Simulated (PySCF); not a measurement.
**1,1-difluoro-2-methylpropane (C₄H₈F₂): NMR shifts at several levels of theory**

Aim: compute the NMR shifts of 1,1-difluoro-2-methylpropane (C₄H₈F₂) (`CC(C)C(F)F`) at several levels, and see how far they spread and what each costs.

Computed with PySCF 2.14.0, with density-fitted response routines of our own, on a single molecule in the gas phase. Atoms count from 0, in the outputs and in this text.

## 1. Starting geometry

14 atoms, charge 0, multiplicity 1; geometry from: GFN2-xTB. The atoms were then displaced at random by about 0.01 Å, so the start is not that level's minimum.

Bonds of the start (Å): C0–C1 1.56, C1–C2 1.53, C1–C3 1.52, C3–F4 1.35, C3–F5 1.34, C0–H6 1.06, C0–H7 1.11, C0–H8 1.11, C1–H9 1.08, C2–H10 1.07, C2–H11 1.09, C2–H12 1.09, C3–H13 1.14.

## 2. Optimising the geometry at PBE0-D3(BJ)/def2-SVP

The job: settings as JSON, then the geometry in Å.

```
{"job": {"xc": "PBE0", "basis": "def2-SVP", "d3": "d3bj", "grid": 1, "shake": 0.01, "kind": "geom"}, "charge": 0, "multiplicity": 1}
C      1.423320    -0.322620     0.219660
C      0.008400    -0.159830    -0.406140
C     -1.032180    -1.030320     0.304990
C     -0.402630     1.305910    -0.359040
F     -0.407780     1.785400     0.898170
F      0.388010     2.100440    -1.085430
H      1.752340    -1.328130     0.137600
H      2.129200     0.350680    -0.303650
H      1.373650    -0.010610     1.285020
H      0.054770    -0.432580    -1.453250
H     -1.998530    -0.949570    -0.147130
H     -0.694160    -2.067430     0.290920
H     -1.127640    -0.712520     1.344070
H     -1.473930     1.456110    -0.733540
```

Started as:

```bash
OMP_NUM_THREADS=1 python probes_run.py task.json out
```

This one command runs all jobs of the session in turn.

The program printed:

```text
step   0  E = -356.29367329  max force = 0.041211
step   1  E = -356.29662901  max force = 0.014929
step   2  E = -356.29839426  max force = 0.003870
step   3  E = -356.29859507  max force = 0.001096
step   4  E = -356.29861547  max force = 0.000404
step   5  E = -356.29863913  max force = 0.000780
step   6  E = -356.29865741  max force = 0.000824
step   7  E = -356.29866708  max force = 0.000878
step   8  E = -356.29866720  max force = 0.000424
optimisation converged
```

Wall time 46 s (1 thread of Arm Neoverse V2, shared host); peak memory 0.5 GiB.

Step by step:

```tsv
step	energy from step 0 (eV)	largest force component (eV/Å)
0	0.0000	2.1192
1	-0.0804	0.7677
2	-0.1285	0.1990
3	-0.1339	0.0564
4	-0.1345	0.0208
5	-0.1351	0.0401
6	-0.1356	0.0424
7	-0.1359	0.0451
8	-0.1359	0.0218
```

Distances of close pairs at the start and the end, largest changes first:

```tsv
bond	before (Å)	after (Å)	change (Å)
C3–H13	1.145	1.106	-0.039
C0–H6	1.061	1.100	+0.039
C0–C1	1.556	1.523	-0.032
C2–H10	1.070	1.101	+0.032
C1–H9	1.083	1.104	+0.021
C3–F5	1.336	1.354	+0.018
C3–F4	1.346	1.357	+0.011
C0–H8	1.111	1.100	-0.011
```

The final coordinates are the input of the step that follows.

```tsv
at the end point	value
point group (found at 0.08 Å tolerance)	C1
rotational constants (GHz, main isotopes)	4.702, 2.830, 2.378
dipole moment (D)	2.00
```

## 3. NMR shieldings: PBE0/6-31G*

The job: settings as JSON, then the geometry in Å.

```
{"job": {"kind": "nmr", "xc": "PBE0", "basis": "6-31G*", "pop": true}, "charge": 0, "multiplicity": 1}
C      1.436941     0.116024     0.180245
C      0.045696    -0.153154    -0.378890
C     -0.690111    -1.246244     0.385792
C     -0.782143     1.115601    -0.401220
F     -0.940416     1.602855     0.855379
F     -0.167697     2.076523    -1.130083
H      2.051945    -0.794725     0.140382
H      1.947758     0.903508    -0.391348
H      1.375756     0.442447     1.229429
H      0.137218    -0.457253    -1.436719
H     -1.669446    -1.473421    -0.064193
H     -0.102710    -2.175867     0.395472
H     -0.859516    -0.940986     1.429651
H     -1.789258     0.956247    -0.828615
```

Method: GIAO PBE0/6-31G* NMR shielding, non-relativistic, gas phase.

The program printed:

```text
coarse grid: 11480 points
cycle   1  E = -356.4730311465  dE =  5.409e-01  |g| = 7.178e-01  |ddm| = 3.122e+00
cycle   2  E = -356.4082078127  dE =  6.482e-02  |g| = 9.687e-01  |ddm| = 1.128e+00
cycle   3  E = -356.5679585536  dE = -1.598e-01  |g| = 6.114e-02  |ddm| = 6.537e-01
cycle   4  E = -356.5686608256  dE = -7.023e-04  |g| = 2.667e-02  |ddm| = 7.395e-02
cycle   5  E = -356.5688314363  dE = -1.706e-04  |g| = 3.900e-03  |ddm| = 2.742e-02
cycle   6  E = -356.5688347255  dE = -3.289e-06  |g| = 1.119e-03  |ddm| = 4.596e-03
final grid: 111016 points
cycle   7  E = -356.5460923490  dE = -2.564e-05  |g| = 9.009e-03  |ddm| = 1.981e-02
cycle   8  E = -356.5460812382  dE =  1.111e-05  |g| = 1.198e-02  |ddm| = 1.769e-02
cycle   9  E = -356.5461105550  dE = -2.932e-05  |g| = 7.610e-04  |ddm| = 9.575e-03
cycle  10  E = -356.5461106697  dE = -1.147e-07  |g| = 1.872e-04  |ddm| = 6.915e-04
cycle  11  E = -356.5461106763  dE = -6.567e-09  |g| = 3.241e-05  |ddm| = 1.435e-04
cycle  12  E = -356.5461106765  dE = -2.221e-10  |g| = 1.193e-05  |ddm| = 3.869e-05
converged SCF energy = -356.5461106765

GIAO shielding tensors (ppm)
atom      isotropic    diamagn.    paramagn.     s11        s22        s33       span
  0 C      180.570     247.772     -67.202    171.469    175.472    194.770     23.300
  1 C      161.749     242.921     -81.172    153.411    160.550    171.288     17.877
  2 C      176.790     248.174     -71.385    165.074    171.022    194.273     29.199
  3 C       79.384     238.499    -159.114     60.695     85.224     92.234     31.539
  4 F      346.201     472.865    -126.664    255.301    359.139    424.164    168.862
  5 F      329.130     471.351    -142.221    235.053    346.739    405.598    170.545
  6 H       31.288      29.880       1.408     27.026     29.456     37.382     10.356
  7 H       30.566      29.570       0.996     25.523     29.325     36.849     11.327
  8 H       30.933      30.031       0.902     27.150     29.554     36.095      8.945
  9 H       30.254      30.062       0.192     26.840     28.696     35.227      8.388
 10 H       31.026      29.697       1.329     26.921     28.478     37.678     10.757
 11 H       31.054      29.832       1.222     26.834     29.305     37.024     10.190
 12 H       30.988      29.961       1.027     27.218     29.864     35.881      8.664
 13 H       26.244      27.562      -1.318     23.647     25.203     29.883      6.236
```

It took 7.1 s on 1 thread of Arm Neoverse V2, shared host; peak memory 0.6 GiB.

The references, computed at this level on geometries of the same kind, shield at (ppm): 1H TMS 31.96, 13C TMS 194.1, 19F CFCl3 198.9. Their shielding less the atom's gives the shift. The references are single molecules in the gas phase, so shifts against H2O, NH3, PH3, H3PO4 or CFCl3 are not on the usual liquid scales and can be off by tens of ppm. Atoms listed in one row are averaged.

```tsv
atoms	environment	σ (ppm)	δ (ppm)
C3	sp3 CH bonded to 2 F	79.4	114.8
C1	sp3 CH	161.7	32.4
C0, C2	methyl carbon	178.7	15.5
H13	hydrogen on an sp3 CH bonded to 2 F	26.24	5.72
H9	hydrogen on an sp3 CH	30.25	1.71
H6, H7, H8, H10, H11, H12	hydrogen on a methyl carbon	30.98	0.99
F4, F5	fluorine of a CF2 group	337.7	-138.8
```

The run also stored atomic charges by several schemes (e):

```tsv
atoms	Mulliken	IAO	Hirshfeld	ESP fit
C0, C2	-0.54	-0.42	-0.10	-0.52
C1	-0.23	-0.13	-0.03	0.31
C3	0.54	0.45	0.15	0.13
F4, F5	-0.33	-0.30	-0.10	-0.16
```

Mayer bond orders: C0–C1 1.00, C1–C2 0.99, C1–C3 0.96, C3–F4 0.93, C3–F5 0.93.

## 4. Shielding tensors: PBE0/6-311+G(2d,p)

The job, as its differences from that of step 3:

```diff
@@ -1,2 +1,2 @@
-{"job": {"kind": "nmr", "xc": "PBE0", "basis": "6-31G*", "pop": true}, "charge": 0, "multiplicity": 1}
+{"job": {"kind": "nmr", "xc": "PBE0", "basis": "6-311+G(2d,p)", "pop": true}, "charge": 0, "multiplicity": 1}
 C      1.436941     0.116024     0.180245
```

Method: GIAO PBE0/6-311+G(2d,p) NMR shielding, non-relativistic, gas phase.

The program printed:

```text
coarse grid: 11480 points
cycle   1  E = -356.5734986903  dE =  5.462e-01  |g| = 7.041e-01  |ddm| = 2.923e+00
cycle   2  E = -356.5030495323  dE =  7.045e-02  |g| = 9.957e-01  |ddm| = 1.060e+00
cycle   3  E = -356.6605295168  dE = -1.575e-01  |g| = 6.608e-02  |ddm| = 6.020e-01
cycle   4  E = -356.6611597370  dE = -6.302e-04  |g| = 3.437e-02  |ddm| = 8.768e-02
cycle   5  E = -356.6614157464  dE = -2.560e-04  |g| = 5.100e-03  |ddm| = 4.426e-02
cycle   6  E = -356.6614211476  dE = -5.401e-06  |g| = 1.146e-03  |ddm| = 1.071e-02
final grid: 111016 points
cycle   7  E = -356.6679991303  dE = -6.570e-05  |g| = 7.398e-03  |ddm| = 8.104e-02
cycle   8  E = -356.6679924130  dE =  6.717e-06  |g| = 9.430e-03  |ddm| = 1.570e-02
cycle   9  E = -356.6680120236  dE = -1.961e-05  |g| = 9.055e-04  |ddm| = 1.090e-02
cycle  10  E = -356.6680121295  dE = -1.059e-07  |g| = 3.347e-04  |ddm| = 7.454e-04
cycle  11  E = -356.6680121470  dE = -1.752e-08  |g| = 5.098e-05  |ddm| = 2.732e-04
cycle  12  E = -356.6680121475  dE = -4.850e-10  |g| = 1.964e-05  |ddm| = 1.282e-04
converged SCF energy = -356.6680121475

GIAO shielding tensors (ppm)
atom      isotropic    diamagn.    paramagn.     s11        s22        s33       span
  0 C      174.378     247.105     -72.727    165.009    167.815    190.309     25.300
  1 C      150.886     238.041     -87.155    142.660    148.671    161.329     18.669
  2 C      169.597     246.678     -77.081    156.795    162.669    189.328     32.533
  3 C       66.999     243.897    -176.897     47.500     73.919     79.579     32.079
  4 F      328.807     465.003    -136.196    223.109    345.498    417.813    194.704
  5 F      310.615     462.342    -151.727    201.064    331.733    399.047    197.983
  6 H       30.853      30.032       0.821     26.631     28.749     37.181     10.550
  7 H       30.107      29.392       0.716     25.106     28.803     36.413     11.307
  8 H       30.596      30.355       0.241     26.860     29.151     35.777      8.917
  9 H       29.716      29.012       0.704     26.354     27.945     34.848      8.494
 10 H       30.562      29.847       0.715     26.449     27.834     37.403     10.955
 11 H       30.598      29.806       0.792     26.367     28.632     36.795     10.428
 12 H       30.615      30.443       0.172     26.894     29.432     35.518      8.624
 13 H       25.837      29.286      -3.449     23.396     24.975     29.139      5.743
```

Wall time 20 s (1 thread of Arm Neoverse V2, shared host); peak memory 0.97 GiB.

This run: δ C3 119.4, C1 35.6, C0 14.5, F4 -145.0, H13 5.67, H9 1.79 ppm (means over like atoms).

## 5. Shielding tensors: PBE0/def2-SVP

The job, as its differences from that of step 4:

```diff
@@ -1,2 +1,2 @@
-{"job": {"kind": "nmr", "xc": "PBE0", "basis": "6-311+G(2d,p)", "pop": true}, "charge": 0, "multiplicity": 1}
+{"job": {"kind": "nmr", "xc": "PBE0", "basis": "def2-SVP", "pop": true}, "charge": 0, "multiplicity": 1}
 C      1.436941     0.116024     0.180245
```

Method: GIAO PBE0/def2-SVP NMR shielding, non-relativistic, gas phase.

The program printed:

```text
coarse grid: 11480 points
cycle   1  E = -356.1512081208  dE =  5.018e-01  |g| = 6.951e-01  |ddm| = 3.535e+00
cycle   2  E = -356.0884532114  dE =  6.275e-02  |g| = 9.403e-01  |ddm| = 1.297e+00
cycle   3  E = -356.2402705209  dE = -1.518e-01  |g| = 5.635e-02  |ddm| = 7.607e-01
cycle   4  E = -356.2407867350  dE = -5.162e-04  |g| = 2.835e-02  |ddm| = 7.307e-02
cycle   5  E = -356.2409818007  dE = -1.951e-04  |g| = 3.862e-03  |ddm| = 3.092e-02
cycle   6  E = -356.2409850885  dE = -3.288e-06  |g| = 9.429e-04  |ddm| = 4.885e-03
final grid: 111016 points
cycle   7  E = -356.2903341238  dE = -2.843e-05  |g| = 7.996e-03  |ddm| = 2.408e-02
cycle   8  E = -356.2903253156  dE =  8.808e-06  |g| = 1.049e-02  |ddm| = 1.713e-02
cycle   9  E = -356.2903490000  dE = -2.368e-05  |g| = 7.028e-04  |ddm| = 9.583e-03
cycle  10  E = -356.2903490916  dE = -9.161e-08  |g| = 1.739e-04  |ddm| = 7.615e-04
cycle  11  E = -356.2903490973  dE = -5.655e-09  |g| = 3.361e-05  |ddm| = 1.541e-04
cycle  12  E = -356.2903490975  dE = -2.404e-10  |g| = 1.152e-05  |ddm| = 4.124e-05
converged SCF energy = -356.2903490975

GIAO shielding tensors (ppm)
atom      isotropic    diamagn.    paramagn.     s11        s22        s33       span
  0 C      180.707     245.015     -64.309    171.566    175.458    195.095     23.529
  1 C      161.387     249.251     -87.864    152.686    159.616    171.858     19.172
  2 C      176.344     245.675     -69.331    164.010    170.816    194.206     30.196
  3 C       76.947     242.778    -165.831     56.434     83.716     90.691     34.257
  4 F      348.466     473.396    -124.930    257.207    357.363    430.828    173.621
  5 F      331.509     470.760    -139.252    235.534    346.422    412.570    177.035
  6 H       30.772      29.992       0.781     26.412     28.680     37.225     10.813
  7 H       30.077      29.726       0.351     24.955     28.703     36.573     11.618
  8 H       30.462      30.625      -0.163     26.593     29.042     35.750      9.156
  9 H       29.880      31.956      -2.076     26.354     28.091     35.195      8.842
 10 H       30.538      29.953       0.585     26.353     27.792     37.470     11.117
 11 H       30.559      29.998       0.561     26.285     28.551     36.841     10.557
 12 H       30.492      30.710      -0.218     26.603     29.341     35.533      8.931
 13 H       25.998      29.500      -3.502     23.443     25.050     29.502      6.059
```

Wall time 9.2 s (1 thread of Arm Neoverse V2, shared host); peak memory 0.68 GiB.

This run: δ C3 116.8, C1 32.3, C0 15.2, F4 -125.3, H13 5.34, H9 1.46 ppm (means over like atoms).

## 6. NMR shieldings: PBE0/def2-TZVP

The job, as its differences from that of step 5:

```diff
@@ -1,2 +1,2 @@
-{"job": {"kind": "nmr", "xc": "PBE0", "basis": "def2-SVP", "pop": true}, "charge": 0, "multiplicity": 1}
+{"job": {"kind": "nmr", "xc": "PBE0", "basis": "def2-TZVP", "pop": true}, "charge": 0, "multiplicity": 1}
 C      1.436941     0.116024     0.180245
```

Method: GIAO PBE0/def2-TZVP NMR shielding, non-relativistic, gas phase.

The program printed:

```text
coarse grid: 11480 points
cycle   1  E = -356.6141174625  dE =  5.375e-01  |g| = 7.131e-01  |ddm| = 2.579e+00
cycle   2  E = -356.5433582548  dE =  7.076e-02  |g| = 1.004e+00  |ddm| = 9.605e-01
cycle   3  E = -356.7021658340  dE = -1.588e-01  |g| = 6.540e-02  |ddm| = 5.621e-01
cycle   4  E = -356.7027708619  dE = -6.050e-04  |g| = 3.531e-02  |ddm| = 6.404e-02
cycle   5  E = -356.7030435331  dE = -2.727e-04  |g| = 5.055e-03  |ddm| = 2.789e-02
cycle   6  E = -356.7030489130  dE = -5.380e-06  |g| = 1.165e-03  |ddm| = 4.832e-03
final grid: 111016 points
cycle   7  E = -356.7009938346  dE = -8.596e-05  |g| = 7.610e-03  |ddm| = 5.782e-02
cycle   8  E = -356.7009867668  dE =  7.068e-06  |g| = 9.624e-03  |ddm| = 1.258e-02
cycle   9  E = -356.7010070471  dE = -2.028e-05  |g| = 9.272e-04  |ddm| = 6.892e-03
cycle  10  E = -356.7010071543  dE = -1.072e-07  |g| = 3.508e-04  |ddm| = 7.884e-04
cycle  11  E = -356.7010071740  dE = -1.963e-08  |g| = 5.435e-05  |ddm| = 2.616e-04
cycle  12  E = -356.7010071745  dE = -5.591e-10  |g| = 1.954e-05  |ddm| = 5.516e-05
converged SCF energy = -356.7010071745

GIAO shielding tensors (ppm)
atom      isotropic    diamagn.    paramagn.     s11        s22        s33       span
  0 C      173.751     245.706     -71.955    164.234    167.077    189.943     25.709
  1 C      150.556     244.632     -94.076    142.542    148.283    160.843     18.301
  2 C      168.966     246.314     -77.349    156.058    162.035    188.804     32.747
  3 C       64.050     238.783    -174.733     43.849     71.062     77.238     33.389
  4 F      329.076     469.162    -140.086    223.834    345.711    417.683    193.849
  5 F      310.126     467.006    -156.880    199.501    332.320    398.556    199.055
  6 H       30.830      29.933       0.897     26.618     28.766     37.105     10.487
  7 H       30.090      29.666       0.424     25.120     28.779     36.372     11.252
  8 H       30.578      30.125       0.453     26.868     29.159     35.707      8.838
  9 H       29.672      31.298      -1.626     26.344     27.942     34.730      8.386
 10 H       30.508      29.949       0.559     26.404     27.796     37.326     10.922
 11 H       30.564      29.930       0.634     26.351     28.622     36.719     10.368
 12 H       30.574      30.220       0.354     26.870     29.409     35.444      8.574
 13 H       25.844      29.086      -3.242     23.478     25.015     29.040      5.562
```

Wall time 25 s (1 thread of Arm Neoverse V2, shared host); peak memory 1 GiB.

In short: δ C3 122.6, C1 36.1, C0 15.3, F4 -140.7, H13 5.64, H9 1.81 ppm (means over like atoms).

## 7. NMR shieldings: PBE0/cc-pVDZ

The job, as its differences from that of step 6:

```diff
@@ -1,2 +1,2 @@
-{"job": {"kind": "nmr", "xc": "PBE0", "basis": "def2-TZVP", "pop": true}, "charge": 0, "multiplicity": 1}
+{"job": {"kind": "nmr", "xc": "PBE0", "basis": "cc-pVDZ", "pop": true}, "charge": 0, "multiplicity": 1}
 C      1.436941     0.116024     0.180245
```

Level: GIAO PBE0/cc-pVDZ NMR shielding, non-relativistic, gas phase.

The program printed:

```text
coarse grid: 11480 points
cycle   1  E = -356.4736982512  dE =  5.780e-01  |g| = 7.025e-01  |ddm| = 6.301e+00
cycle   2  E = -356.4092404259  dE =  6.446e-02  |g| = 9.513e-01  |ddm| = 2.170e+00
cycle   3  E = -356.5640369283  dE = -1.548e-01  |g| = 5.927e-02  |ddm| = 1.211e+00
cycle   4  E = -356.5646385613  dE = -6.016e-04  |g| = 2.859e-02  |ddm| = 1.333e-01
cycle   5  E = -356.5648361585  dE = -1.976e-04  |g| = 4.100e-03  |ddm| = 5.009e-02
cycle   6  E = -356.5648399169  dE = -3.758e-06  |g| = 1.148e-03  |ddm| = 7.298e-03
final grid: 111016 points
cycle   7  E = -356.5717333829  dE = -2.801e-05  |g| = 8.676e-03  |ddm| = 5.328e-02
cycle   8  E = -356.5717225141  dE =  1.087e-05  |g| = 1.148e-02  |ddm| = 3.045e-02
cycle   9  E = -356.5717509606  dE = -2.845e-05  |g| = 7.771e-04  |ddm| = 1.655e-02
cycle  10  E = -356.5717510715  dE = -1.109e-07  |g| = 2.112e-04  |ddm| = 1.381e-03
cycle  11  E = -356.5717510798  dE = -8.261e-09  |g| = 3.612e-05  |ddm| = 3.165e-04
cycle  12  E = -356.5717510801  dE = -2.741e-10  |g| = 1.351e-05  |ddm| = 7.644e-05
converged SCF energy = -356.5717510801

GIAO shielding tensors (ppm)
atom      isotropic    diamagn.    paramagn.     s11        s22        s33       span
  0 C      182.872     245.927     -63.055    173.478    177.134    198.004     24.526
  1 C      160.094     247.220     -87.126    151.373    158.106    170.804     19.431
  2 C      178.459     246.450     -67.991    165.802    172.447    197.127     31.324
  3 C       79.928     243.877    -163.949     59.730     86.438     93.617     33.887
  4 F      345.045     472.807    -127.762    254.489    355.886    424.760    170.271
  5 F      327.054     471.075    -144.021    230.911    344.154    406.097    175.186
  6 H       30.698      30.017       0.681     26.472     28.640     36.983     10.511
  7 H       29.984      29.864       0.121     24.957     28.634     36.363     11.406
  8 H       30.386      30.775      -0.389     26.575     28.946     35.638      9.062
  9 H       29.818      31.994      -2.176     26.391     28.159     34.904      8.513
 10 H       30.423      29.992       0.431     26.334     27.707     37.228     10.894
 11 H       30.468      30.010       0.458     26.293     28.532     36.580     10.287
 12 H       30.429      30.817      -0.388     26.647     29.211     35.428      8.782
 13 H       25.867      29.512      -3.645     23.290     24.890     29.420      6.130
```

It took 9.1 s on 1 thread of Arm Neoverse V2, shared host; peak memory 0.7 GiB.

This run: δ C3 116.8, C1 36.7, C0 16.1, F4 -135.1, H13 5.42, H9 1.47 ppm (means over like atoms).

## 8. Nuclear shieldings: PBE0/cc-pVTZ

The job, as its differences from that of step 7:

```diff
@@ -1,2 +1,2 @@
-{"job": {"kind": "nmr", "xc": "PBE0", "basis": "cc-pVDZ", "pop": true}, "charge": 0, "multiplicity": 1}
+{"job": {"kind": "nmr", "xc": "PBE0", "basis": "cc-pVTZ", "pop": true}, "charge": 0, "multiplicity": 1}
 C      1.436941     0.116024     0.180245
```

With the program's defaults for keys left out, this is: GIAO PBE0/cc-pVTZ NMR shielding, non-relativistic, gas phase.

The program printed:

```text
coarse grid: 11480 points
cycle   1  E = -356.6026376973  dE =  5.321e-01  |g| = 7.135e-01  |ddm| = 6.992e+00
cycle   2  E = -356.5341899177  dE =  6.845e-02  |g| = 1.002e+00  |ddm| = 2.038e+00
cycle   3  E = -356.6904574268  dE = -1.563e-01  |g| = 6.369e-02  |ddm| = 1.146e+00
cycle   4  E = -356.6910416881  dE = -5.843e-04  |g| = 3.478e-02  |ddm| = 1.432e-01
cycle   5  E = -356.6913035259  dE = -2.618e-04  |g| = 5.070e-03  |ddm| = 5.512e-02
cycle   6  E = -356.6913088543  dE = -5.328e-06  |g| = 1.204e-03  |ddm| = 7.883e-03
final grid: 111016 points
cycle   7  E = -356.6867085711  dE = -9.562e-05  |g| = 8.612e-03  |ddm| = 1.156e-01
cycle   8  E = -356.6866985676  dE =  1.000e-05  |g| = 1.131e-02  |ddm| = 2.956e-02
cycle   9  E = -356.6867243771  dE = -2.581e-05  |g| = 9.498e-04  |ddm| = 1.540e-02
cycle  10  E = -356.6867244936  dE = -1.165e-07  |g| = 3.554e-04  |ddm| = 1.605e-03
cycle  11  E = -356.6867245157  dE = -2.215e-08  |g| = 5.336e-05  |ddm| = 5.340e-04
cycle  12  E = -356.6867245163  dE = -5.332e-10  |g| = 1.942e-05  |ddm| = 9.743e-05
converged SCF energy = -356.6867245163

GIAO shielding tensors (ppm)
atom      isotropic    diamagn.    paramagn.     s11        s22        s33       span
  0 C      174.485     243.427     -68.942    165.055    167.898    190.501     25.446
  1 C      151.925     245.653     -93.728    143.820    149.962    161.995     18.175
  2 C      169.743     244.057     -74.314    156.849    162.826    189.555     32.706
  3 C       65.877     236.131    -170.254     46.001     72.542     79.089     33.088
  4 F      331.817     471.625    -139.807    229.764    348.113    417.575    187.810
  5 F      311.999     468.863    -156.864    203.939    334.190    397.868    193.930
  6 H       30.648      30.202       0.446     26.379     28.534     37.030     10.651
  7 H       29.897      29.933      -0.036     24.854     28.533     36.304     11.450
  8 H       30.377      30.181       0.196     26.592     28.918     35.622      9.031
  9 H       29.539      31.138      -1.599     26.129     27.797     34.690      8.562
 10 H       30.326      30.210       0.116     26.175     27.542     37.261     11.086
 11 H       30.381      30.132       0.249     26.113     28.398     36.633     10.521
 12 H       30.375      30.283       0.092     26.595     29.182     35.347      8.752
 13 H       25.692      29.070      -3.378     23.260     24.811     29.006      5.746
```

Wall time 36 s (1 thread of Arm Neoverse V2, shared host); peak memory 0.98 GiB.

In short: δ C3 121.4, C1 35.4, C0 15.2, F4 -139.3, H13 5.60, H9 1.75 ppm (means over like atoms).

(Continued in part 2 of 2.)
